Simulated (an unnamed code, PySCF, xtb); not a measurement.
Homolysis of single bonds, series CF3-X. All species are isolated molecules in the gas phase. One relaxed conformer stands for each flexible species; it need not be the lowest. Strings in code marks are SMILES.

Quantity: homolytic bond dissociation enthalpy at 298 K (no spin–orbit term), in kJ/mol. Enthalpy corrections at 298 K come from GFN2-xTB frequencies (xtb).

Level 1: frozen-core MP2/def2-TZVPP // B3LYP-D3(BJ)/def2-TZVP (unnamed code)
Level 2: PBE/6-31G* // B3LYP-D3(BJ)/def2-TZVP (PySCF)
Level 3: frozen-core MP2/6-31G* // B3LYP-D3(BJ)/def2-TZVP (PySCF)
Level 4: HF/def2-TZVPP // B3LYP-D3(BJ)/def2-TZVP (unnamed code)

```tsv
species	level 1	level 2	level 3	level 4
F–C bond of `F[C](F)(F)[GeH3]`, giving `F[C](F)[GeH3]` and `[F]`	530.7	539.5	525.1	325.6
C–Si bond of `FC(F)(F)[SiH3]`, giving `F[C](F)F` and `[SiH3]`	355.0	339.6	346.9	247.4
C–F bond of `CC(F)(F)F`, giving `C[C](F)F` and `[F]`	555.7	560.1	548.8	354.3
C–Br bond of `FC(F)(F)Br`, giving `F[C](F)F` and `[Br]`	316.7	317.6	292.2	160.4
F–C bond of `FC(F)(F)Cl`, giving `F[C](F)Cl` and `[F]`	536.7	543.6	529.7	335.5
C–Ge bond of `F[C](F)(F)[GeH3]`, giving `F[C](F)F` and `[GeH3]`	322.2	310.2	310.8	204.9
F–C bond of `FC(F)(F)[SiH3]`, giving `F[C](F)[SiH3]` and `[F]`	524.2	532.3	522.8	321.5
F–C bond of `FC(F)(F)[SeH]`, giving `F[C](F)[SeH]` (F–C–Se–H torsion 177°) and `[F]`	529.9	534.2	522.2	328.3
```
